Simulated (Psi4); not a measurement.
# C2H3S (SMILES C=[C]S): UTPSS/def2-SVP (sweep point 4)

What is the vertical doublet–quartet gap of C2H3S at UTPSS/def2-SVP (sweep point 4)? 

The calculation is run with Psi4 1.11.

4 further runs of the same task are left out: 4 set aside as unsound or not needed.

## (1) Starting point

C2H3S: 6 atoms, total charge 0, spin state doublet. SMILES: `C=[C]S`. Geometry: relaxed at GFN2-xTB.

Bond lengths: C1–C2 1.301 Å, C2–S3 1.692 Å, C1–H4 1.080 Å, C1–H5 1.088 Å, S3–H6 1.342 Å. Angles: C1–C2–S3 137.6°, C2–C1–H4 120.5°, C2–C1–H5 124.4°, C2–S3–H6 95.6°, H4–C1–H5 115.0°.

## (2) The energy at UTPSS/def2-SVP (sweep point 4)

calc.dat

```
memory 1600 mb

molecule molecule1 {
  0 2
  C     -0.67648416     0.26240737    -1.84452388
  C     -0.50106088    -0.30760962     0.54097190
  S      1.76938837    -1.25695133     2.58225406
  H     -2.50122260     0.54945677    -2.71018852
  H      0.93297668     0.57298386    -3.08539364
  H      0.97640259     0.17969406     4.51689897
  units au
  symmetry c1
}

set basis def2-SVP
set reference uks
set puream true
set scf_type pk
set dft_radial_points 99
set dft_spherical_points 590
set d_convergence 1e-05
set e_convergence 1e-05
set maxiter 150

result = energy("tpss")
print_variables()
```

On the command line:

```console
$ psi4 -i calc.dat -o calc.out -n 1
```

calc.out, shortened:

```text
[...]
  Running in c1 symmetry.
[...]
  Nuclear repulsion =   85.843448223699028
[...]
  Multiplicity = 2
[...]
  Nalpha       = 16
  Nbeta        = 15
[...]
    Number of basis functions: 61
[...]
   @UKS iter   1:  -475.54831018516251    1.44986e-01   1.32745e-02 ADIIS/DIIS
[...]
   @UKS iter  10:  -475.96479296324640   -1.24213e-06   3.93422e-06 DIIS
[...]
   @S^2 Observed:                7.565310759E-01
[...]
    Orbital Energies [Eh]
    ---------------------
    Alpha Occupied:
       1A    -88.371106     2A    -10.032019     3A    -10.005477
       4A     -7.770685     5A     -5.757304     6A     -5.753906
       7A     -5.747449     8A     -0.760211     9A     -0.669887
      10A     -0.498941    11A     -0.426705    12A     -0.391142
      13A     -0.368558    14A     -0.294452    15A     -0.236274
      16A     -0.175782
    Alpha Virtual:
      17A     -0.026665    18A      0.011822    19A      0.058045
      20A      0.088655    21A      0.143867    22A      0.297390
      23A      0.325072    24A      0.336427    25A      0.399113
[...]
  @UKS Final Energy:  -475.96479296324640
   => Energetics <=
    Nuclear Repulsion Energy =             85.8434482236990277
    One-Electron Energy =                -823.6911592598230527
    Two-Electron Energy =                 299.5203606452979557
    DFT Exchange-Correlation Energy =     -37.6374425724203476
    Empirical Dispersion Energy =           0.0000000000000000
    VV10 Nonlocal Energy =                  0.0000000000000000
    Total Energy =                       -475.9647929632463956
[...]
 Multipole Moments:
 ------------------------------------------------------------------------------------
     Multipole            Electronic (a.u.)      Nuclear  (a.u.)        Total (a.u.)
 ------------------------------------------------------------------------------------
 L = 1.  Multiply by 2.5417464519 to convert [e a0] to [Debye]
 Dipole X            :          1.4300723           -1.3343878            0.0956845
 Dipole Y            :         -1.4060532            1.6321220            0.2260687
 Dipole Z            :          2.3774213           -2.2694085            0.1080128
 Magnitude           :                                                    0.2681965
[...]
```

It took 30 s on 1 thread of Intel Xeon Platinum 8488C (Sapphire Rapids), shared host; peak memory 0.88 GiB.

## (3) The quartet, same level

calc.in

```
memory 1600 MB

molecule {
  0 4
  C     -0.67648416     0.26240737    -1.84452388
  C     -0.50106088    -0.30760962     0.54097190
  S      1.76938837    -1.25695133     2.58225406
  H     -2.50122260     0.54945677    -2.71018852
  H      0.93297668     0.57298386    -3.08539364
  H      0.97640259     0.17969406     4.51689897
  units au
  symmetry c1
}

set reference uks
set puream true
set scf_type pk
set dft_radial_points 99
set dft_spherical_points 590
set d_convergence 1e-05
set e_convergence 1e-05
set maxiter 150

e_tot, wfn = energy('tpss/def2-SVP', return_wfn=True)
print_variables()
```

On the command line:

```console
$ psi4 -n 1 calc.in calc.out
```

calc.out, shortened:

```text
[...]
  Running in c1 symmetry.
[...]
  Nuclear repulsion =   85.843448223699028
[...]
  Multiplicity = 4
[...]
  Nalpha       = 17
  Nbeta        = 14
[...]
    Number of basis functions: 61
[...]
   @UKS iter   1:  -475.22069410544219    4.72602e-01   1.50220e-02 ADIIS/DIIS
[...]
   @UKS iter   9:  -475.80852763832740   -4.88023e-06   7.87375e-06 DIIS
[...]
   @S^2 Observed:                3.758808510E+00
[...]
    Orbital Energies [Eh]
    ---------------------
    Alpha Occupied:
       1A    -88.377967     2A    -10.022949     3A    -10.011527
       4A     -7.775721     5A     -5.761666     6A     -5.758570
       7A     -5.754476     8A     -0.772842     9A     -0.688739
      10A     -0.507078    11A     -0.435437    12A     -0.398753
      13A     -0.377416    14A     -0.319327    15A     -0.264903
      16A     -0.185746    17A     -0.070244
    Alpha Virtual:
      18A      0.002274    19A      0.049039    20A      0.082706
      21A      0.138776    22A      0.286597    23A      0.315043
      24A      0.329699    25A      0.391539    26A      0.415931
[...]
  @UKS Final Energy:  -475.80852763832740
   => Energetics <=
    Nuclear Repulsion Energy =             85.8434482236990277
    One-Electron Energy =                -823.4114079044082928
    Two-Electron Energy =                 299.4579502043271759
    DFT Exchange-Correlation Energy =     -37.6985181619453371
    Empirical Dispersion Energy =           0.0000000000000000
    VV10 Nonlocal Energy =                  0.0000000000000000
    Total Energy =                       -475.8085276383274049
[...]
 Multipole Moments:
 ------------------------------------------------------------------------------------
     Multipole            Electronic (a.u.)      Nuclear  (a.u.)        Total (a.u.)
 ------------------------------------------------------------------------------------
 L = 1.  Multiply by 2.5417464519 to convert [e a0] to [Debye]
 Dipole X            :          1.4084964           -1.3343878            0.0741086
 Dipole Y            :         -1.4126550            1.6321220            0.2194670
 Dipole Z            :          2.4029146           -2.2694085            0.1335061
 Magnitude           :                                                    0.2673607
[...]
```

It took 27 s on 1 thread of Intel Xeon Platinum 8488C (Sapphire Rapids), shared host; peak memory 0.88 GiB.

## (4) Summary of results

At UTPSS/def2-SVP (sweep point 4):

| quantity | value |
| --- | --- |
| doublet: total energy | -475.96479 Eh |
| doublet: dipole moment | 0.68 D |
| doublet: HOMO energy (highest over α and β) | -4.78 eV |
| doublet: LUMO energy (lowest over α and β) | -2.76 eV |
| doublet: ⟨S²⟩ | 0.757 |
| quartet: total energy | -475.80853 Eh |
| quartet: dipole moment | 0.68 D |
| quartet: HOMO energy (highest over α and β) | -1.91 eV |
| quartet: ⟨S²⟩ | 3.759 |
| vertical energy of the quartet above the doublet | 4.252 eV |

**Reading.** At this shape the quartet lies 4.25 eV (410 kJ/mol) above the doublet.
